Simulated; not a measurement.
CS, closed-shell singlet (the spin of the measured ground state), most abundant isotopes (12.0000 and 31.9721 u). Constants from fifth-degree fits in 1/R to seven points on the lowest solution found; no spin–orbit coupling, no relativity up to Kr; ω_e x_e and α_e move by some per cent with the fit.

Correlated levels freeze the cores. CBS: X⁻³ extrapolation of the correlation energy, Hartree–Fock from the larger set.

Programs: an electronic-structure code (Gaussian basis) for Hartree–Fock, density functionals and correlated methods. Values without a source in brackets are computed.

At CCSD(T)/CBS(aug-cc-pV(Q+d)Z, aug-cc-pV(5+d)Z): B₀ = 0.81353 cm⁻¹, fundamental 1275 cm⁻¹.

Problem. Taking the state as ¹Σ, work out the ideal-gas entropy and heat capacity at 298.15 K and 1 bar (rigid rotor, harmonic oscillator at the fundamental, no nuclear spin).

Solution. 
Translation: S = R(1.5 ln M + 2.5 ln T − 1.1517) with M = 43.972 u gives 156.04 J/(mol K). Rotation: q = kT/(σhcB₀) = 254.7 with σ = 1 and hc/k = 1.43878 cm K, S = R(ln q + 1) = 54.38. Vibration: u = hcν/kT = 6.151, S = R(u/(eᵘ − 1) − ln(1 − e⁻ᵘ)) = 0.13. Sum S° = 210.5 J/(mol K). C_p = 7R/2 + R u² eᵘ/(eᵘ − 1)² = 29.77 J/(mol K).

The program is an electronic-structure code.
